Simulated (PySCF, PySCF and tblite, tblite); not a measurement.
# C6H11−: a scan of pyramidal angle, part 4 of 4

PySCF and tblite. Atoms count from 0. Earlier steps stand in the parts before.

### 17 Couplings, coordinate held at 29.7: B3LYP/6-31G*+pcJ-1

The job: settings as JSON, then the geometry in Å.

```
{"job": {"kind": "j", "xc": "B3LYP", "basis": {"default": "6-31G*", "H": "pcJ-1"}, "nuclei": ["H"], "every": 2, "pop": false}, "charge": -1, "multiplicity": 1}
C      2.320973    -0.200756    -0.173233
C      0.922224    -0.203371     0.273204
C      0.043313     1.152789     0.328538
C     -1.396559     0.677912     0.465028
C     -1.449919    -0.703428    -0.223507
C     -0.010778    -1.033579    -0.630876
H      2.479836     0.262120    -1.168301
H      3.027804     0.223814     0.565177
H      0.862945    -0.611173     1.297408
H      0.350204     1.807484     1.147434
H      0.187559     1.688274    -0.613523
H     -1.658722     0.577068     1.523124
H     -2.119772     1.372857     0.017792
H     -1.836171    -1.456882     0.469936
H     -2.120887    -0.687013    -1.088962
H      0.168600    -0.734005    -1.665996
H      0.201772    -2.101131    -0.552996
```

What it wrote:

```text
coarse grid: 13336 points
cycle   1  E = -235.0457449630  dE =  5.902e-01  |g| = 7.643e-01  |ddm| = 3.330e+00
cycle   2  E = -233.8310381159  dE =  1.215e+00  |g| = 1.613e+00  |ddm| = 9.711e+00
cycle   3  E = -235.1552163050  dE = -1.324e+00  |g| = 4.781e-01  |ddm| = 9.622e+00
cycle   4  E = -235.2174751873  dE = -6.226e-02  |g| = 1.757e-01  |ddm| = 5.876e-01
cycle   5  E = -235.2280792593  dE = -1.060e-02  |g| = 7.471e-02  |ddm| = 4.262e-01
cycle   6  E = -235.2296593189  dE = -1.580e-03  |g| = 1.723e-02  |ddm| = 1.718e-01
cycle   7  E = -235.2297238165  dE = -6.450e-05  |g| = 6.452e-03  |ddm| = 2.829e-02
cycle   8  E = -235.2297352704  dE = -1.145e-05  |g| = 8.971e-04  |ddm| = 1.398e-02
cycle   9  E = -235.2297354611  dE = -1.907e-07  |g| = 3.683e-04  |ddm| = 1.606e-03
final grid: 126344 points
cycle  10  E = -235.1837689030  dE = -4.601e-05  |g| = 6.683e-03  |ddm| = 3.232e-02
cycle  11  E = -235.1837583652  dE =  1.054e-05  |g| = 9.174e-03  |ddm| = 1.970e-02
cycle  12  E = -235.1837811021  dE = -2.274e-05  |g| = 4.510e-04  |ddm| = 1.155e-02
cycle  13  E = -235.1837811395  dE = -3.740e-08  |g| = 2.455e-04  |ddm| = 9.507e-04
cycle  14  E = -235.1837811548  dE = -1.527e-08  |g| = 4.713e-05  |ddm| = 4.539e-04
cycle  15  E = -235.1837811554  dE = -6.751e-10  |g| = 1.521e-05  |ddm| = 1.433e-04
converged SCF energy = -235.1837811554

Indirect spin-spin couplings (Hz)
  i      j    bonds     total        FC       PSO       DSO        SD
  6 H    7 H    2     -3.446    -4.102     3.076    -2.420         -
  6 H    8 H    3      9.887    10.897     1.684    -2.694         -
  6 H    9 H    4     -0.399    -0.189     0.541    -0.751         -
  6 H   12 H    5     -0.734    -0.480     0.555    -0.809         -
  6 H   16 H    4     -0.396    -0.145     0.544    -0.795         -
  7 H    8 H    3      5.112     5.156     0.008    -0.052         -
  7 H   10 H    4     -0.260    -0.117     0.468    -0.610         -
  7 H   11 H    5     -0.200     0.009     0.532    -0.741         -
  7 H   12 H    5     -0.271     0.092     0.767    -1.130         -
  7 H   13 H    5     -0.305     0.016     0.731    -1.052         -
  7 H   15 H    4     -0.403     0.061     1.048    -1.512         -
  7 H   16 H    4     -0.929    -0.472     0.846    -1.302         -
  8 H    9 H    3      4.477     4.296    -0.001     0.182         -
  8 H   10 H    3      7.337     8.163     1.620    -2.447         -
  8 H   11 H    4      0.297     0.025    -0.609     0.881         -
  8 H   12 H    4     -1.409    -0.897     1.209    -1.721         -
  8 H   14 H    4     -0.776    -0.227     1.248    -1.797         -
  8 H   15 H    3     11.876    12.779     1.706    -2.609         -
  8 H   16 H    3      5.203     5.099     0.043     0.062         -
  9 H   10 H    2    -11.292   -11.144     1.920    -2.067         -
  9 H   11 H    3      8.861     8.736    -0.091     0.215         -
  9 H   12 H    3      0.203     0.629     0.847    -1.273         -
  9 H   13 H    4     -0.193     0.258     1.028    -1.479         -
  9 H   14 H    4     -1.125    -0.546     1.315    -1.895         -
  9 H   15 H    4     -0.572    -0.017     1.169    -1.723         -
  9 H   16 H    4      0.776     1.346     1.306    -1.876         -
 10 H   11 H    3     12.450    13.324     1.693    -2.567         -
 10 H   12 H    3      9.495     9.426    -0.102     0.171         -
 10 H   13 H    4     -1.113    -0.514     1.349    -1.948         -
 10 H   14 H    4     -0.344    -0.203     0.285    -0.426         -
 10 H   15 H    4      0.429     0.019    -0.797     1.207         -
 10 H   16 H    4     -0.699    -0.174     1.241    -1.765         -
 11 H   12 H    2    -12.193   -11.994     1.887    -2.086         -
 11 H   13 H    3     13.620    13.352    -0.373     0.642         -
 11 H   14 H    3      5.197     5.882     1.410    -2.095         -
 11 H   15 H    4     -1.057    -0.455     1.352    -1.954         -
 11 H   16 H    4     -0.401    -0.002     0.903    -1.303         -
 12 H   13 H    3      2.962     3.560     1.239    -1.837         -
 12 H   14 H    3     12.213    11.984    -0.232     0.461         -
 12 H   15 H    4     -0.399    -0.143     0.498    -0.755         -
 12 H   16 H    4     -1.099    -0.533     1.348    -1.913         -
 13 H   14 H    2    -12.195   -11.974     1.885    -2.106         -
 13 H   15 H    3     10.608    11.425     1.622    -2.438         -
 13 H   16 H    3      9.819     9.669    -0.174     0.324         -
 14 H   15 H    3     11.158    10.986    -0.237     0.409         -
 14 H   16 H    3      0.510     0.956     0.935    -1.381         -
 15 H   16 H    2    -12.891   -12.698     1.773    -1.966         -
```

Wall time 21 s (1 thread of INTEL XEON PLATINUM 8581C at 2.30GHz, shared host); peak memory 0.86 GiB.

In short: HOMO 2.88 eV, LUMO 5.10 eV.

### 18 Couplings, coordinate held at -29.7: B3LYP/6-31G*+pcJ-1

The job: settings as JSON, then the geometry in Å.

```
{"job": {"kind": "j", "xc": "B3LYP", "basis": {"default": "6-31G*", "H": "pcJ-1"}, "nuclei": ["H"], "every": 2, "pop": false}, "charge": -1, "multiplicity": 1}
C      2.326992     0.204881    -0.012573
C      0.929122    -0.080715     0.333732
C      0.028499     1.169233     0.321811
C     -1.414296     0.675601     0.425819
C     -1.432961    -0.727883    -0.219112
C      0.013102    -1.044493    -0.589637
H      2.466393     0.604372    -1.037643
H      3.018498    -0.639987     0.168219
H      0.881905    -0.531629     1.340387
H      0.284274     1.856869     1.129997
H      0.184638     1.693263    -0.624155
H     -1.713249     0.608868     1.476535
H     -2.118913     1.352987    -0.069079
H     -1.819273    -1.463409     0.494189
H     -2.097462    -0.747825    -1.092401
H      0.209078    -0.791533    -1.634863
H      0.260470    -2.098408    -0.442483
```

What it wrote:

```text
coarse grid: 13336 points
cycle   1  E = -235.0449087528  dE =  5.880e-01  |g| = 7.644e-01  |ddm| = 3.331e+00
cycle   2  E = -233.8321059646  dE =  1.213e+00  |g| = 1.614e+00  |ddm| = 9.675e+00
cycle   3  E = -235.1544746773  dE = -1.322e+00  |g| = 4.779e-01  |ddm| = 9.585e+00
cycle   4  E = -235.2166890750  dE = -6.221e-02  |g| = 1.754e-01  |ddm| = 5.888e-01
cycle   5  E = -235.2272594122  dE = -1.057e-02  |g| = 7.447e-02  |ddm| = 4.280e-01
cycle   6  E = -235.2288286407  dE = -1.569e-03  |g| = 1.721e-02  |ddm| = 1.715e-01
cycle   7  E = -235.2288932489  dE = -6.461e-05  |g| = 6.395e-03  |ddm| = 2.817e-02
cycle   8  E = -235.2289044860  dE = -1.124e-05  |g| = 9.196e-04  |ddm| = 1.398e-02
cycle   9  E = -235.2289046863  dE = -2.003e-07  |g| = 3.741e-04  |ddm| = 1.655e-03
final grid: 126344 points
cycle  10  E = -235.1836958212  dE = -4.799e-05  |g| = 6.630e-03  |ddm| = 3.446e-02
cycle  11  E = -235.1836855530  dE =  1.027e-05  |g| = 9.072e-03  |ddm| = 1.950e-02
cycle  12  E = -235.1837078388  dE = -2.229e-05  |g| = 4.255e-04  |ddm| = 1.152e-02
cycle  13  E = -235.1837078704  dE = -3.160e-08  |g| = 2.432e-04  |ddm| = 8.839e-04
cycle  14  E = -235.1837078848  dE = -1.443e-08  |g| = 4.367e-05  |ddm| = 3.588e-04
cycle  15  E = -235.1837078853  dE = -4.793e-10  |g| = 1.112e-05  |ddm| = 8.030e-05
converged SCF energy = -235.1837078853

Indirect spin-spin couplings (Hz)
  i      j    bonds     total        FC       PSO       DSO        SD
  6 H    7 H    2     -3.452    -4.106     3.074    -2.420         -
  6 H    8 H    3      9.890    10.903     1.686    -2.699         -
  6 H    9 H    4     -0.368    -0.128     0.527    -0.767         -
  6 H   14 H    5     -0.623    -0.402     0.476    -0.698         -
  6 H   16 H    4     -0.421    -0.183     0.592    -0.830         -
  7 H    8 H    3      4.984     5.037     0.027    -0.080         -
  7 H    9 H    4     -0.914    -0.453     0.852    -1.312         -
  7 H   10 H    4     -0.412     0.054     1.045    -1.511         -
  7 H   11 H    5     -0.384    -0.076     0.709    -1.017         -
  7 H   13 H    5     -0.262    -0.032     0.583    -0.812         -
  7 H   14 H    5     -0.280     0.078     0.765    -1.123         -
  7 H   15 H    4     -0.234    -0.121     0.392    -0.504         -
  8 H    9 H    3      4.863     4.765     0.066     0.032         -
  8 H   10 H    3     11.685    12.592     1.711    -2.618         -
  8 H   11 H    4      0.172    -0.060    -0.521     0.754         -
  8 H   12 H    4     -0.648    -0.109     1.224    -1.763         -
  8 H   13 H    4      0.165     0.027    -0.331     0.470         -
  8 H   14 H    4     -1.456    -0.930     1.236    -1.763         -
  8 H   15 H    3      7.378     8.188     1.604    -2.414         -
  8 H   16 H    3      5.253     5.038    -0.076     0.290         -
  9 H   10 H    2    -12.792   -12.597     1.772    -1.968         -
  9 H   11 H    3      8.921     8.791    -0.124     0.254         -
  9 H   12 H    3      0.182     0.573     0.832    -1.222         -
  9 H   13 H    4     -0.155     0.288     1.021    -1.464         -
  9 H   14 H    4     -1.191    -0.630     1.325    -1.886         -
  9 H   15 H    4     -0.801    -0.276     1.237    -1.762         -
  9 H   16 H    4      0.696     1.259     1.293    -1.856         -
 10 H   11 H    3     11.911    12.759     1.685    -2.533         -
 10 H   12 H    3      9.642     9.518    -0.142     0.265         -
 10 H   13 H    4     -1.121    -0.525     1.342    -1.938         -
 10 H   14 H    4     -0.338    -0.174     0.287    -0.451         -
 10 H   15 H    4      0.384     0.006    -0.727     1.105         -
 10 H   16 H    4     -0.592    -0.026     1.186    -1.752         -
 11 H   12 H    2    -11.998   -11.776     1.882    -2.104         -
 11 H   13 H    3     13.592    13.322    -0.376     0.645         -
 11 H   14 H    3      5.195     5.867     1.384    -2.056         -
 11 H   15 H    4     -1.066    -0.462     1.355    -1.958         -
 11 H   16 H    4     -0.428    -0.033     0.889    -1.284         -
 12 H   13 H    3      2.999     3.610     1.267    -1.877         -
 12 H   14 H    3     12.288    12.057    -0.236     0.467         -
 12 H   15 H    4     -0.411    -0.169     0.507    -0.749         -
 12 H   16 H    4     -1.042    -0.457     1.338    -1.923         -
 13 H   14 H    2    -12.470   -12.274     1.892    -2.088         -
 13 H   15 H    3     10.963    11.794     1.615    -2.446         -
 13 H   16 H    3     10.194    10.041    -0.160     0.313         -
 14 H   15 H    3     11.500    11.369    -0.223     0.354         -
 14 H   16 H    3      0.711     1.206     0.967    -1.461         -
 15 H   16 H    2    -11.674   -11.529     1.911    -2.056         -
```

Wall time 20 s (1 thread of INTEL XEON PLATINUM 8581C at 2.30GHz, shared host); peak memory 0.86 GiB.

Key values: HOMO 2.88 eV, LUMO 5.09 eV.

### 19 The scan in numbers

The job: settings as JSON, then the geometry in Å.

```
{"job": {"smiles": "[CH2-]C1CCCC1", "charge": -1, "mult": 1, "motion": "pyramidal angle", "what": "anion", "atoms": [0], "drives": [{"terms": [["t", [7, 1, 6, 0], 0.3333333333333333], ["t", [1, 6, 7, 0], 0.3333333333333333], ["t", [6, 7, 1, 0], 0.3333333333333333]], "values": [-1.3, -1, -0.7, -0.35, 0, 0.35, 0.7, 1, 1.3], "scaled": true}], "study": "scan", "seed": 950, "jobs": [{"kind": "nmr", "xc": "revPBE", "basis": "pcSseg-1", "every": 1}, {"kind": "j", "xc": "B3LYP", "basis": {"default": "6-31G*", "H": "pcJ-1"}, "nuclei": ["H"], "every": 2}], "xc": "revPBE", "basis": "pcSseg-1", "kind": "scan"}, "charge": -1, "multiplicity": 1}
C      2.351372     0.230364     0.023205
C      0.911981    -0.066552     0.357939
C      0.018530     1.183823     0.334990
C     -1.421617     0.673588     0.421401
C     -1.407362    -0.729538    -0.219934
C      0.056609    -1.014649    -0.565653
H      2.392720     0.514147    -1.069914
H      2.911221    -0.747531     0.070475
H      0.859974    -0.500011     1.373569
H      0.260762     1.875039     1.143677
H      0.181336     1.705510    -0.611432
H     -1.730162     0.603457     1.468901
H     -2.128978     1.341042    -0.082636
H     -1.787245    -1.472729     0.488221
H     -2.052816    -0.767489    -1.105362
H      0.259464    -0.749063    -1.607359
H      0.317217    -2.067378    -0.429997
```

What it wrote:

```text
coordinate    xTB      DFT (kcal/mol)
    47.70    2.481    1.893
    40.00    0.014    0.000
    29.70    2.001    1.280
    15.50    6.320    5.154
    -0.50    9.154    6.844
   -15.50    6.281    5.366
   -29.70    1.991    1.372
   -40.00    0.000    0.012
   -47.70    2.462    1.854
```

Shieldings (ppm) of atoms that vary much, hydrogens weighed ten times:

```
coordinate (°)  DFT energy (kcal/mol)     C0    H10    H15     C5     C2
          47.7                   1.89  153.1  31.38  30.65  135.7  122.1
          40.0                   0.00  162.9  31.69  30.52  135.8  120.4
          29.7                   1.28  177.4  32.09  30.40  135.9  118.9
          15.5                   5.15  188.4  32.51  30.27  137.7  116.9
          -0.5                   6.84  197.4  30.43  32.27  118.8  135.0
         -15.5                   5.37  188.1  30.20  32.53  117.0  136.7
         -29.7                   1.37  176.4  30.37  32.06  119.3  135.0
         -40.0                   0.01  162.1  30.50  31.64  121.1  134.7
         -47.7                   1.85  152.5  30.66  31.32  122.8  134.8
```

Couplings (Hz) that vary most:

```
coordinate (°)  H6–H7  H8–H15  H7–H8  H8–H10  H15–H16  H9–H10
          47.7  -14.2    11.6    3.6     9.6    -12.8   -12.0
          29.7   -3.4    11.9    5.1     7.3    -12.9   -11.3
          -0.5    3.5     5.6    8.5    10.9    -11.1   -12.2
         -29.7   -3.5     7.4    5.0    11.7    -11.7   -12.8
         -47.7  -14.2     9.7    3.6    11.4    -12.3   -12.5
```

### 20 Summary of results

What follows sums up all 4 parts.

| quantity | value |
| --- | --- |
| energy range along the scan | DFT 6.84, xTB 9.15 kcal/mol |
| range of σ(C0) | 152.5 to 197.4 ppm |

**Reading.** The coupling H6–H7 swings from -14.2 to 3.5 Hz along the coordinate. The DFT energy changes by 6.84 kcal/mol over the points computed, against kT of 0.59 kcal/mol at 298 K.

The anion's highest level is positive in at least one run, so there the basis alone may hold the extra electron.

Hardware used for the timed runs behind this: one thread of Intel Xeon Platinum 8581C. The machines were shared with other jobs.
